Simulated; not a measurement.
Job for the program: R-r2SCAN/def2-TZVPPD on H2S (SMILES S) with ghost functions. Files ending in .json are basis or fitting sets from the Basis Set Exchange.

Input:
```yaml
crystal:
  periodic: [false, false, false]
  atoms:
    - {symbol: S, position_ang: [0.43578294, -0.71388923, 2.49962023]}
    - {symbol: H, position_ang: [-0.14233168, 0.09073448, 3.40722642]}
    - {symbol: H, position_ang: [-0.68307724, -1.43966960, 2.33598300]}
basis:
  gaussian:
    orbitals: def2-TZVPPD.json
    ghost_atoms:
      - {symbol: F, position_ang: [-0.32197108, 1.22989124, 0.10261259]}
      - {symbol: H, position_ang: [-0.03851373, 0.65189799, 0.78659770]}
hamiltonian:
  xc: {name: r2SCAN}
scf: {lower_state_search: off}
```

Program output:

```
WARN dft: RAYON_NUM_THREADS=2 ignored (pool sized by the plan → 2); use --threads N
Functional definition: r2SCAN
these checks for a lower state are left out or cut short: stability, starts, cluster_reference, orbital_swaps, neighbouring_geometries, increment
integrals: 0.04 GiB planned
680 factors; their error is unknown
mean field: 0.39 GiB planned
mean field evaluation 1: about -10866.9802 eV, gradient 1.5e1 eV
mean field evaluation 2: about -10867.1155 eV, gradient 1.5e1 eV
mean field evaluation 4: about -10867.5644 eV, gradient 6.7e-1 eV
mean field evaluation 8: about -10867.5517 eV, gradient 1.4e-3 eV
mean field -10867.55165691 eV, -399.3751571004 hartree, gradient 4.4e-6 eV, S^2 0.000000; 0 other end points of the search recorded, 0 dependent functions left out
reference -10867.55167769 eV, -399.3751578639 hartree; 9, 9 occupied and 133, 133 virtual orbitals, 680 factors
Total energy: -10867.55167769 eV, -399.3751578639 hartree
Checks for a lower state left out: stability, starts, cluster_reference, orbital_swaps, neighbouring_geometries, increment
```

The run converged.

Cost: very roughly 1.9 core-seconds.
